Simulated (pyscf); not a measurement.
This saddle point was located with ωB97X-D3(BJ)/def2-SVP in PySCF.

```xyz
7

Si     0.0284     0.3285    -0.3717
H     -0.5392    -0.1726     1.1564
H      0.7247     1.5146     0.2195
H     -1.0513     0.7761    -1.2741
H      1.0188    -0.5981    -0.9556
F     -1.8120    -2.4436    -0.3767
F     -1.0585    -1.1242     0.4239
```
Charge 0, spin multiplicity 1.

Surface: singlet, charge 0. Lowest wavenumbers (cm⁻¹): 636i, 85, 117, 386, 546.

Task: Name the species on either side of this saddle.

Result: `[SiH4]` + `[F][F]` <-> `[F][SiH3]` + `[FH]`, a four-centre exchange read from left to right: H–Si, F–F broken and F–Si, F–H formed. At ωB97M-D3(BJ)/def2-TZVP it lies +18.2 kcal/mol from the left side and +173.5 kcal/mol from the right (each side as separated species at their lowest minima found). At the saddle there is also a short F–Si contact that neither side keeps. This is the saddle that the search found; another between the same sides may lie lower. One closed-shell reference is unstable to symmetry breaking; treat the single-reference values with care.
